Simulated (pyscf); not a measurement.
# Hydrogen abstraction: HO–SiH₂–F + F• → •O–SiH₂–F + HF

Gas phase, doublet surface, charge 0. Bonds broken: O1–H4. Bonds formed: H4–F7. Structures and frequencies: ωB97X-D3(BJ)/def2-SVP in PySCF. Correlated levels are frozen-core, on RHF or UHF. ΔMP2 is the change of the MP2 total energy from the triple- to the quadruple-zeta basis.

Transition state (Å):

```xyz
7

O     -1.0602    -1.2292     1.0074
Si     0.1598    -0.5419     0.0595
F     -0.2776     0.9455    -0.3967
H     -2.0325    -1.1524     0.6206
H      0.4287    -1.3581    -1.1395
H      1.3061    -0.4425     0.9894
F     -2.3823    -1.3403    -0.6020
```

One imaginary mode, 1042i cm⁻¹; descent along it reached the two sides named, in the forms told below.

```
bond   change  reactant side (Å)  saddle  product side
-----  ------  -----------------  ------  ------------
O1–H4  breaks              0.966   1.049         1.910
H4–F7   forms              2.151   1.285         0.932
```

Electronic energies relative to the separated reactants (kcal/mol):

| level | barrier | reaction energy | reverse barrier |
|---|---|---|---|
| ωB97X-D3(BJ)/def2-TZVP | -1.0 | -13.3 | 12.3 |
| PBE/def2-TZVP | -18.4 | -20.1 | 1.7 |
| r²SCAN/def2-TZVP | -11.4 | -16.3 | 4.9 |
| B3LYP-D3(BJ)/def2-TZVP | -7.3 | -15.5 | 8.2 |
| PBE0-D3(BJ)/def2-TZVP | -4.6 | -14.1 | 9.4 |
| M06-2X/def2-TZVP | 2.2 | -12.7 | 14.9 |
| ωB97M-D3(BJ)/def2-TZVP | -0.5 | -13.4 | 12.9 |
| HF/def2-TZVP | 31.6 | -4.5 | 36.1 |
| MP2/def2-QZVPP | 11.8 | -12.6 | 24.4 |
| CCSD/def2-TZVPP | 8.9 | -12.2 | 21.1 |
| CCSD(T)/def2-TZVPP | 5.2 | -12.6 | 17.8 |
| CCSD(T)/def2-TZVPP + ΔMP2(QZVPP) | 4.9 | -13.4 | 18.3 |

With CCSD(T)/def2-TZVPP + ΔMP2(QZVPP) energies and thermal terms (ideal gas, 1 atm, RRHO with modes under 100 cm⁻¹ raised to 100, one conformer, R ln 2 for chiral ones without a mode under 150 cm⁻¹), in kcal/mol:

```csv
T (K),ΔH‡,ΔG‡,ΔH,ΔG
298,2.1,10.3,-15.0,-16.3
600,1.9,18.6,-15.1,-17.5
900,1.8,27.0,-15.5,-18.6
1200,1.7,35.5,-16.0,-19.6
```

On the reactant side the descent ends in what is likely a three-electron adduct, which functionals tend to overbind, 5.0 kcal/mol under the separated species and 4.0 kcal/mol under the saddle at ωB97X-D3(BJ)/def2-TZVP. On the product side the descent ends in a complex, 4.0 kcal/mol under the separated species and 16.4 kcal/mol under the saddle at ωB97X-D3(BJ)/def2-TZVP. At ωB97X-D3(BJ)/def2-TZVP, PBE0-D3(BJ), ωB97M-D3(BJ) the saddle lies under the separated reactants, which points to a path from their complex (located at ωB97X-D3(BJ) alone). At PBE, r²SCAN, B3LYP-D3(BJ) this geometry lies under the reactants; that is no barrier but a single point on another level's saddle; such a level's own saddle, if it has one, was not sought. •O–SiH₂–F lies 23.3 kcal/mol over its isomer HO–SiH•–F (electronic energy, ωB97M-D3(BJ)/def2-TZVP). One saddle was located; it need not be the lowest between these sides. The angle at the transferred H is 126°: a bent saddle, as is usual when F• takes H from an O–H group. The CCSD(T) − MP2 part came from the unnamed code, without density fitting, on the same reference. Left out: orbital degeneracy and the spin-orbit lowering of F.
